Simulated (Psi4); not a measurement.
# C4H8S2 (1,3-dithiane): B3LYP/6-31G(d) (spherical functions)

What is the vertical singlet–triplet gap of C4H8S2 (1,3-dithiane) at B3LYP/6-31G* (spherical functions)? 

The results are computed with Psi4 1.11.

### Step 1. The system as given

The species is C4H8S2 (14 atoms), meant as a singlet with charge 0. As SMILES, `C1CSCSC1`. The coordinates come from a PBE0-D4/def2-TZVP relaxation. This is one conformer, not always the lowest.

Bond lengths: C1–C2 1.519 Å, C2–S3 1.805 Å, S3–C4 1.798 Å, C4–S5 1.798 Å, C1–C6 1.519 Å, S5–C6 1.805 Å, C1–H7 1.093 Å, C1–H8 1.097 Å, C2–H9 1.096 Å, C2–H10 1.092 Å, C4–H11 1.094 Å, C4–H12 1.091 Å, C6–H13 1.092 Å, C6–H14 1.096 Å. Some angles: C1–C2–S3 114.2°, C2–C1–C6 113.4°, C2–S3–C4 98.6°, S3–C4–S5 115.1°, C4–S5–C6 98.6°, C1–C6–S5 114.2°, C1–C2–H9 110.5°, C1–C2–H10 110.6°, S3–C2–H9 109.0°, S3–C2–H10 104.9°.

### Step 2. Energy and gradient at B3LYP/6-31G(d) (spherical functions)

The input, run.py:

```python
import numpy as np
from ase.calculators.psi4 import Psi4
from ase import Atoms

a = Atoms(['C', 'C', 'S', 'C', 'S', 'C', 'H', 'H', 'H', 'H', 'H', 'H', 'H', 'H'], positions=[
    [1.256860, 0.040180, -0.196830],
    [0.416360, 1.305280, -0.170760],
    [-1.126430, 1.188800, -1.099580],
    [-1.858430, -0.204000, -0.228720],
    [-0.906090, -1.728350, -0.288060],
    [0.600660, -1.134640, 0.508000],
    [1.481600, -0.230780, -1.231840],
    [2.209460, 0.251520, 0.304210],
    [0.189930, 1.594840, 0.861300],
    [0.957770, 2.135640, -0.628470],
    [-2.054570, 0.070550, 0.811470],
    [-2.814020, -0.410640, -0.712050],
    [1.269940, -1.997210, 0.521250],
    [0.376950, -0.881190, 1.550100],
])
calc = Psi4(atoms=a, method='b3lyp', basis='6-31G*', memory='2200MB', num_threads=1, charge=0, multiplicity=1, label='psi4-calc')
calc.psi4.set_options({'puream': True, 'e_convergence': 1e-09, 'd_convergence': 1e-08, 'scf_type': 'pk', 'dft_radial_points': 99, 'dft_spherical_points': 590})
a.calc = calc

forces = a.get_forces()
print(f'energy: {a.get_potential_energy():.6f} eV')
print('forces / eV A^-1')
print(np.round(forces, 5))
```

The run is started by

```bash
$ python run.py
```

psi4-calc.dat:

```text
gradient() will perform analytic gradient computation.

   => Loading Basis Set <=

    Name: 6-31G*
    Role: ORBITAL
    Keyword: BASIS

         ---------------------------------------------------------
                                   SCF
                              RKS Reference
                        1 Threads,   2098 MiB Core
         ---------------------------------------------------------

  ==> Geometry <==

    Molecular point group: c1
    Full point group: C1

    Geometry (in Angstrom), charge = 0, multiplicity = 1:

       Center              X                  Y                   Z               Mass
    ------------   -----------------  -----------------  -----------------  -----------------
         C            1.743239009120     0.178770482597     0.169298805576    12.000000000000
         C            0.902739009120     1.443870482597     0.195368805576    12.000000000000
         S           -0.640050990880     1.327390482597    -0.733451194424    31.972071174400
         C           -1.372050990880    -0.065409517403     0.137408805576    12.000000000000
         S           -0.419710990880    -1.589759517403     0.078068805576    31.972071174400
         C            1.087039009120    -0.996049517403     0.874128805576    12.000000000000
         H            1.967979009120    -0.092189517403    -0.865711194424     1.007825032230
         H            2.695839009120     0.390110482597     0.670338805576     1.007825032230
         H            0.676309009120     1.733430482597     1.227428805576     1.007825032230
         H            1.444149009120     2.274230482597    -0.262341194424     1.007825032230
         H           -1.568190990880     0.209140482597     1.177598805576     1.007825032230
         H           -2.327640990880    -0.272049517403    -0.345921194424     1.007825032230
         H            1.756319009120    -1.858619517403     0.887378805576     1.007825032230
         H            0.863329009120    -0.742599517403     1.916228805576     1.007825032230

  Running in c1 symmetry.

  Rotational constants: A =      0.11084  B =      0.07842  C =      0.05039 [cm^-1]
  Rotational constants: A =   3322.83857  B =   2351.05413  C =   1510.72217 [MHz]
  Nuclear repulsion =  379.740440734128413

  Charge       = 0
  Multiplicity = 1
  Electrons    = 64
  Nalpha       = 32
  Nbeta        = 32

  ==> Algorithm <==

  SCF Algorithm Type is PK.
  DIIS enabled.
  MOM disabled.
  Fractional occupation disabled.
  Guess Type is SAD.
  Energy threshold   = 1.00e-09
  Density threshold  = 1.00e-08
  Integral threshold = 1.00e-12

  ==> Primary Basis <==

  Basis Set: 6-31G*
    Blend: 6-31G*
    Number of shells: 56
    Number of basis functions: 108
    Number of Cartesian functions: 114
    Spherical Harmonics?: true
    Max angular momentum: 2

  ==> DFT Potential <==

   => LibXC <=

    Version 7.1.2

   => Composite Functional: B3LYP <=

    B3LYP Hyb-GGA Exchange-Correlation Functional

    Deriv               =              1
    GGA                 =           TRUE
    Meta                =          FALSE

    Exchange Hybrid     =           TRUE
    MP2 Hybrid          =          FALSE

   => Exchange Functionals <=

    0.0800   Slater exchange
    0.7200         Becke 88

   => Exact (HF) Exchange <=

    0.2000               HF

   => Correlation Functionals <=

    0.1900   Vosko, Wilk & Nusair (VWN5_RPA)
    0.8100   Lee, Yang & Parr

   => LibXC Density Thresholds  <==

    XC_HYB_GGA_XC_B3LYP:  1.00E-15

   => Molecular Quadrature <=

    Radial Scheme          =       TREUTLER
    Pruning Scheme         =           NONE
    Nuclear Scheme         =       TREUTLER

    Blocking Scheme        =         OCTREE
    BS radius alpha        =              1
    Pruning alpha          =              1
    Radial Points          =             99
    Spherical Points       =            590
    Total Points           =         752922
    Total Blocks           =           5262
    Max Points             =            256
    Max Functions          =            106
    Weights Tolerance      =       1.00E-15

  ==> Integral Setup <==

  Using in-core PK algorithm.
   Calculation information:
      Number of atoms:                  14
      Number of AO shells:              56
      Number of primitives:            146
      Number of atomic orbitals:       114
      Number of basis functions:       108

      Integral cutoff                 1.00e-12
      Number of threads:                 1

  Performing in-core PK
  Using 34650882 doubles for integral storage.
  We computed 1163605 shell quartets total.
  Whereas there are 1274406 unique shell quartets.

  ==> DiskJK: Disk-Based J/K Matrices <==

    J tasked:                  Yes
    K tasked:                  Yes
    wK tasked:                  No
    Memory [MiB]:             1037
    Schwarz Cutoff:          1E-12

  Cached 25.0% of DFT collocation blocks in 0.461 [GiB].

  Minimum eigenvalue in the overlap matrix is 5.7915574160E-03.
  Reciprocal condition number of the overlap matrix is 1.0121510563E-03.
    Using symmetric orthogonalization.

  ==> Pre-Iterations <==

  SCF Guess: Superposition of Atomic Densities via on-the-fly atomic UHF (no occupation information).

   -------------------------
    Irrep   Nso     Nmo
   -------------------------
     A        108     108
   -------------------------
    Total     108     108
   -------------------------

  ==> Iterations <==

                        Total Energy        Delta E     RMS |[F,P]|

   @RKS iter SAD:  -953.31609387279229   -9.53316e+02   0.00000e+00
   @RKS iter   1:  -953.28061950703579    3.54744e-02   7.15262e-03 ADIIS/DIIS
   @RKS iter   2:  -953.05446445024631    2.26155e-01   9.30188e-03 ADIIS/DIIS
   @RKS iter   3:  -953.60550049328242   -5.51036e-01   9.21143e-04 ADIIS/DIIS
   @RKS iter   4:  -953.61103217481457   -5.53168e-03   1.68712e-04 ADIIS/DIIS
   @RKS iter   5:  -953.61120183780963   -1.69663e-04   8.15184e-05 DIIS
   @RKS iter   6:  -953.61124325146943   -4.14137e-05   9.40661e-06 DIIS
   @RKS iter   7:  -953.61124366975127   -4.18282e-07   5.16420e-06 DIIS
   @RKS iter   8:  -953.61124384322329   -1.73472e-07   1.04380e-06 DIIS
   @RKS iter   9:  -953.61124384917696   -5.95367e-09   3.45138e-07 DIIS
   @RKS iter  10:  -953.61124384988409   -7.07132e-10   4.48499e-08 DIIS
   @RKS iter  11:  -953.61124384989853   -1.44382e-11   1.02720e-08 DIIS
   @RKS iter  12:  -953.61124384989910   -5.68434e-13   1.82193e-09 DIIS
  Energy and wave function converged.

  ==> Post-Iterations <==

   Electrons on quadrature grid:
      Ntotal   =   63.9999943080 ; deviation = -5.692e-06

    Orbital Energies [Eh]
    ---------------------

    Doubly Occupied:

       1A    -88.852011     2A    -88.852006     3A    -10.229896
       4A    -10.210434     5A    -10.210405     6A    -10.191242
       7A     -7.929181     8A     -7.929169     9A     -5.893450
      10A     -5.893424    11A     -5.889972    12A     -5.889961
      13A     -5.882746    14A     -5.882739    15A     -0.852494
      16A     -0.774189    17A     -0.769637    18A     -0.636408
      19A     -0.632607    20A     -0.561791    21A     -0.487405
      22A     -0.460857    23A     -0.437781    24A     -0.436417
      25A     -0.409804    26A     -0.382384    27A     -0.374436
      28A     -0.360481    29A     -0.312325    30A     -0.308509
      31A     -0.231705    32A     -0.215546

    Virtual:

      33A      0.021883    34A      0.055922    35A      0.079165
      36A      0.085099    37A      0.098740    38A      0.107859
      39A      0.129212    40A      0.146694    41A      0.147111
      42A      0.160656    43A      0.173870    44A      0.176076
      45A      0.217941    46A      0.244523    47A      0.346180
      48A      0.356173    49A      0.373262    50A      0.394737
      51A      0.399560    52A      0.410783    53A      0.426422
      54A      0.452851    55A      0.464918    56A      0.514029
      57A      0.530192    58A      0.542276    59A      0.598793
      60A      0.608409    61A      0.632599    62A      0.665400
      63A      0.668551    64A      0.687520    65A      0.732301
      66A      0.810994    67A      0.841688    68A      0.848876
      69A      0.852591    70A      0.866130    71A      0.878035
      72A      0.889268    73A      0.899443    74A      0.906646
      75A      0.926777    76A      0.943059    77A      0.968662
      78A      0.978751    79A      0.998186    80A      1.028793
      81A      1.035723    82A      1.052647    83A      1.088822
      84A      1.107640    85A      1.196356    86A      1.337795
      87A      1.499319    88A      1.527462    89A      1.544739
      90A      1.667006    91A      1.689637    92A      1.774068
      93A      1.778688    94A      1.898126    95A      1.917672
      96A      1.958386    97A      2.026749    98A      2.128062
      99A      2.151683   100A      2.157543   101A      2.231795
     102A      2.250091   103A      2.264278   104A      2.329996
     105A      2.353228   106A      2.397372   107A      2.570411
     108A      2.678229

    Final Occupation by Irrep:
              A
    DOCC [    32 ]
    NA   [    32 ]
    NB   [    32 ]

  @RKS Final Energy:  -953.61124384989910

   => Energetics <=

    Nuclear Repulsion Energy =            379.7404407341284127
    One-Electron Energy =               -2066.0666875228698700
    Two-Electron Energy =                 794.2044770736093824
    DFT Exchange-Correlation Energy =     -61.4894741347670504
    Empirical Dispersion Energy =           0.0000000000000000
    VV10 Nonlocal Energy =                  0.0000000000000000
    Total Energy =                       -953.6112438498990969

Computation Completed

Properties will be evaluated at   0.000000,   0.000000,   0.000000 [a0]

Properties computed using the SCF density matrix

 Multipole Moments:

 ------------------------------------------------------------------------------------
     Multipole            Electronic (a.u.)      Nuclear  (a.u.)        Total (a.u.)
 ------------------------------------------------------------------------------------

 L = 1.  Multiply by 2.5417464519 to convert [e a0] to [Debye]
 Dipole X            :         -4.6072431            5.1357022            0.5284591
 Dipole Y            :         -1.3020327            1.5318893            0.2298566
 Dipole Z            :         -3.4295037            4.1122586            0.6827550
 Magnitude           :                                                    0.8934526

 ------------------------------------------------------------------------------------

	total time  =         30 seconds =       0.50 minutes

         ------------------------------------------------------------
                                   SCF GRAD
         ------------------------------------------------------------

  ==> Geometry <==

    Molecular point group: c1
    Full point group: C1

    Geometry (in Angstrom), charge = 0, multiplicity = 1:

       Center              X                  Y                   Z               Mass
    ------------   -----------------  -----------------  -----------------  -----------------
         C            1.743239009120     0.178770482597     0.169298805576    12.000000000000
         C            0.902739009120     1.443870482597     0.195368805576    12.000000000000
         S           -0.640050990880     1.327390482597    -0.733451194424    31.972071174400
         C           -1.372050990880    -0.065409517403     0.137408805576    12.000000000000
         S           -0.419710990880    -1.589759517403     0.078068805576    31.972071174400
         C            1.087039009120    -0.996049517403     0.874128805576    12.000000000000
         H            1.967979009120    -0.092189517403    -0.865711194424     1.007825032230
         H            2.695839009120     0.390110482597     0.670338805576     1.007825032230
         H            0.676309009120     1.733430482597     1.227428805576     1.007825032230
         H            1.444149009120     2.274230482597    -0.262341194424     1.007825032230
         H           -1.568190990880     0.209140482597     1.177598805576     1.007825032230
         H           -2.327640990880    -0.272049517403    -0.345921194424     1.007825032230
         H            1.756319009120    -1.858619517403     0.887378805576     1.007825032230
         H            0.863329009120    -0.742599517403     1.916228805576     1.007825032230

  Nuclear repulsion =  379.740440734128413

  ==> Basis Set <==

  Basis Set: 6-31G*
    Blend: 6-31G*
    Number of shells: 56
    Number of basis functions: 108
    Number of Cartesian functions: 114
    Spherical Harmonics?: true
    Max angular momentum: 2

  ==> DirectJKGrad: Integral-Direct SCF Gradients <==

    Gradient:                    1
    J tasked:                  Yes
    K tasked:                  Yes
    wK tasked:                  No
    Integrals threads:           1
    Schwarz Cutoff:          1E-12

  ==> DFT Potential <==

   => LibXC <=

    Version 7.1.2

   => Composite Functional: B3LYP <=

    B3LYP Hyb-GGA Exchange-Correlation Functional

    Deriv               =              1
    GGA                 =           TRUE
    Meta                =          FALSE

    Exchange Hybrid     =           TRUE
    MP2 Hybrid          =          FALSE

   => Exchange Functionals <=

    0.0800   Slater exchange
    0.7200         Becke 88

   => Exact (HF) Exchange <=

    0.2000               HF

   => Correlation Functionals <=

    0.1900   Vosko, Wilk & Nusair (VWN5_RPA)
    0.8100   Lee, Yang & Parr

   => LibXC Density Thresholds  <==

    XC_HYB_GGA_XC_B3LYP:  1.00E-15

   => Molecular Quadrature <=

    Radial Scheme          =       TREUTLER
    Pruning Scheme         =           NONE
    Nuclear Scheme         =       TREUTLER

    Blocking Scheme        =         OCTREE
    BS radius alpha        =              1
    Pruning alpha          =              1
    Radial Points          =             99
    Spherical Points       =            590
    Total Points           =         752922
    Total Blocks           =           5262
    Max Points             =            256
    Max Functions          =            106
    Weights Tolerance      =       1.00E-15

  -Total Gradient:
     Atom            X                  Y                   Z
    ------   -----------------  -----------------  -----------------
       1       -0.006014907461     0.000006987910     0.001659022832
       2       -0.004468670190    -0.006052656792    -0.003608571269
       3        0.006428885251    -0.010480585497     0.012218891381
       4        0.008608731983    -0.000316577652    -0.003478632348
       5        0.004422875298     0.016045045141     0.004839119874
       6       -0.005125618534     0.002653651975    -0.006028191696
       7       -0.000973158439     0.000366929115     0.001586209268
       8       -0.001969118811    -0.000355199739    -0.000742466171
       9       -0.000491921774    -0.000808128687    -0.002084725242
      10       -0.001491756603    -0.001581417844     0.000223010619
      11        0.001299039915    -0.000396337976    -0.001775568374
      12        0.001989008830     0.000132008294    -0.000063824307
      13       -0.001702695395     0.001240660221    -0.000562829010
      14       -0.000518430421    -0.000455983290    -0.002185109112

	total time  =         13 seconds =       0.22 minutes
```

Standard output:

```text
energy: -25949.083674 eV
forces / eV A^-1
[[ 3.0930e-01 -3.6000e-04 -8.5310e-02]
 [ 2.2979e-01  3.1124e-01  1.8556e-01]
 [-3.3059e-01  5.3893e-01 -6.2832e-01]
 [-4.4268e-01  1.6280e-02  1.7888e-01]
 [-2.2743e-01 -8.2507e-01 -2.4884e-01]
 [ 2.6357e-01 -1.3646e-01  3.0998e-01]
 [ 5.0040e-02 -1.8870e-02 -8.1570e-02]
 [ 1.0126e-01  1.8270e-02  3.8180e-02]
 [ 2.5300e-02  4.1560e-02  1.0720e-01]
 [ 7.6710e-02  8.1320e-02 -1.1470e-02]
 [-6.6800e-02  2.0380e-02  9.1300e-02]
 [-1.0228e-01 -6.7900e-03  3.2800e-03]
 [ 8.7560e-02 -6.3800e-02  2.8940e-02]
 [ 2.6660e-02  2.3450e-02  1.1236e-01]]
```

Run time: 44 s. Hardware: 1 thread of Intel Xeon Platinum 8559C (Emerald Rapids), shared host; peak memory 1 GiB.

(Part 1 of 2 ends here.)
